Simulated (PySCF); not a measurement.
# Functional dependence of a UV spectrum

Compound: C3H8S2.
SMILES with atom numbers: `[CH3:1][S:2][CH2:3][CH2:4][SH:5]` (hydrogens: H6, H7, H8 on C1; H9, H10 on C3; H11, H12 on C4; H13 on S5)

Structure used (PBE0-D3(BJ)/def2-SVP), in Å, numbered top down from 1:
```xyz
13
C3H8S2 angstrom
C      1.7745    0.6763    0.3919
S      0.6454    0.9844   -0.9820
C     -0.3350   -0.5411   -0.9621
C     -1.1904   -0.7427    0.2787
S     -2.4410    0.5501    0.5279
H      2.3472   -0.2511    0.2389
H      1.2535    0.6375    1.3599
H      2.4765    1.5215    0.4132
H      0.3431   -1.4006   -1.1011
H     -0.9753   -0.4692   -1.8548
H     -1.7531   -1.6847    0.1834
H     -0.5603   -0.8406    1.1770
H     -1.5712    1.5689    0.3200
```

Linear-response calculations in the def2-SVPD basis (PySCF; singlets by full response, triplets Tamm–Dancoff, core orbitals frozen in the response; HF means time-dependent Hartree–Fock). 'Strongest' is the level of largest summed f among the singlets computed (10 roots, of which the last may lack a degenerate partner); it can jump between rows when another state enters that window. S1 is the lowest singlet of each run and needn't be the same state throughout; f(S1) is that of one state. The structure is a single PBE0-D3(BJ)/def2-SVP conformer in the gas phase; no vibrational or solvent corrections.

```
functional                               kind  S1 (eV)  f(S1)  strongest (eV)  T1 (eV)  HOMO (eV)  gap (eV)  ionisation energy, ΔSCF (eV)
       LDA                                LDA     5.02  0.009            5.81     4.86      -5.55      4.95                          8.33
       PBE                                GGA     5.03  0.009            5.81     4.82      -5.45      4.97                          8.71
     B3LYP  global hybrid, 20% exact exchange     5.43  0.003            6.31     5.09      -6.42      6.42                          8.51
      PBE0  global hybrid, 25% exact exchange     5.60  0.001            6.57     5.17      -6.65      6.92                          8.56
 BHandHLYP  global hybrid, 50% exact exchange     5.81  0.001            6.50     5.36      -7.72      8.57                          8.71
 CAM-B3LYP             range-separated hybrid     5.65  0.001            6.30     5.23      -7.97      8.96                          8.80
   wB97X-D             range-separated hybrid     5.76  0.000            6.49     5.37      -8.49     10.42                          8.79
   LC-wPBE             range-separated hybrid     5.89  0.001            6.91     5.33      -9.35     11.43                          8.93
        HF                       Hartree–Fock     6.17  0.001            7.14     5.54      -9.43     11.79                   not settled
```

S1 runs from 5.02 eV (LDA) to 6.17 eV (HF), a spread of 1.14 eV, while the orbital gap spreads over 6.8 eV. Along PBE (0%), B3LYP (20%), PBE0 (25%), BHandHLYP (50%), HF (100%) S1 rises with the share of exact exchange. −ε(HOMO) comes closest to its own ΔSCF ionisation energy with wB97X-D (-0.30 eV) and misses most with PBE (-3.26 eV). 'Not settled' means that the ion's SCF failed to converge or may have ended in another state than the lowest.

Timing: 9 timed runs behind this (inputs of 13 atoms) took 20 s to 2.5 min of wall time each (median 1.9 min), on one thread (processor not recorded). Of these: TDDFT HF/def2-SVPD, 20 s; TDDFT PBE/def2-SVPD, 66 s; TDDFT B3LYP/def2-SVPD, 86 s; TDDFT LC-wPBE/def2-SVPD, 1.9 min; TDDFT BHandHLYP/def2-SVPD, 2.1 min; TDDFT CAM-B3LYP/def2-SVPD, 2.5 min. This isn't a like-for-like benchmark.
